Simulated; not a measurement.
System: 1T (CdI2-type) ZrS₂. Method: PBE-D3(BJ) (plane waves, PAW).

Problem. Estimate the interlayer binding energy, layer repeat distance and gap between the layers that the calculation returns.

Solution. 
- interlayer binding energy = 25.7 meV/Å²
- layer repeat distance = 5.720 Å
- gap between the layers = 2.799 Å

Computing time: very roughly 50 core-seconds.
